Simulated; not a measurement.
Reaction: C2H5N (N-methylmethanimine, SMILES C=NC) → CH3 (SMILES [CH3], doublet) + CH2N (SMILES C=[N], doublet) (the C-N bond breaks)
Each species at its own B3LYP-D3(BJ)/def2-TZVP minimum.

Property: bond dissociation energy (0 K, harmonic B3LYP-D3(BJ) zero-point energies), in kcal/mol. UHF or UKS for unpaired electrons; spin-orbit terms are left out. CBS(X,Y): correlation extrapolated as X^-3, Hartree-Fock from the larger set (Q,5: extrapolated as (X+1)exp(-9√X)). A bracket is a step between two methods taken in the basis named. The functionals are non-relativistic, so their differences from the value below hold any scalar relativity. Double hybrids freeze cores in their MP2 part. 'core' is core correlation in cc-pwCVTZ, 'X2C' scalar relativity in cc-pVTZ-DK, both at CCSD(T). The UHF reference of CH2N (C=[N], doublet) is spin-contaminated (<S^2> up to 0.18 over the pure value in the sets run).

CCSD(T)/CBS(cc-pVQZ,cc-pV5Z) + [CCSDT(Q) - CCSD(T)]/cc-pVDZ + core + X2C gives 71.1 kcal/mol.

Q: How far off this value is PBE/def2-TZVPD, in which direction, and how far from it are these levels: r2SCAN/def2-TZVPD, wB97M-V/def2-TZVPD, B2PLYP/def2-TZVPD, CCSD(T)/CBS(cc-pVQZ,cc-pV5Z) + core + X2C?

A: PBE gives 70.8 kcal/mol, 0.3 kcal/mol below it. Differences of the others: r2SCAN/def2-TZVPD -7.7; wB97M-V/def2-TZVPD 0.1; B2PLYP/def2-TZVPD -3.1; CCSD(T)/CBS(cc-pVQZ,cc-pV5Z) + core + X2C 0.4 kcal/mol. Differences of a few tenths are too small to rank PBE, wB97M-V and CCSD(T) here, since the UHF reference of CH2N is spin-contaminated and the CCSDT(Q) step is taken in a double-zeta basis.
